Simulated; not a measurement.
Born–Oppenheimer molecular dynamics of C$_{2}$HNO$_{2}$ (6 atoms, charge 0, multiplicity 1). It starts at the highest image of a converged band, a first-order saddle point between two minima.

All numbers below come from RKS PBE0-D4/def2-SVP.

```yaml
ensemble: NVE (velocity Verlet)
time_step: 0.5 fs
steps_asked: 200
starting_velocities_drawn_for: 100 K
seed: 6260
```

First frame:

```xyz
6
Properties=species:S:1:pos:R:3
N 1.290 -1.959 0.670
C 0.754 -0.925 0.775
O 0.174 0.191 0.868
C -0.760 0.939 -0.792
O -0.262 1.040 -1.798
H -1.155 0.650 0.231
```

Problem. How far do the bonds stretch over the last three quarters of this one trajectory? (Pairs bonded in most of those frames.)

Solution. 
```tsv
bond	mean (Å)	spread (Å)	shortest	longest
N1–C2	1.162	0.012	1.15	1.19
C2–O3	1.292	0.016	1.26	1.32
O3–H6	1.033	0.132	0.82	1.22
C4–O5	1.130	0.013	1.11	1.15
```

Mean temperature of the second half: 2283 K. The conserved energy stayed within 3.5 meV per atom of its start (net change 0.63 meV per atom), so there is no drift, though single steps change it by up to 24 meV in the whole system, a sign of fast motions only just resolved. The system heated up, since it started high on the potential surface and ran downhill. A run of 0.1 ps of so small a system gives no equilibrium averages. The orbitals stay closed-shell, which can raise the energy where a bond breaks towards radicals; this wasn't checked here.

Time of the run: 3.8 min on 1 CPU thread of a shared host.
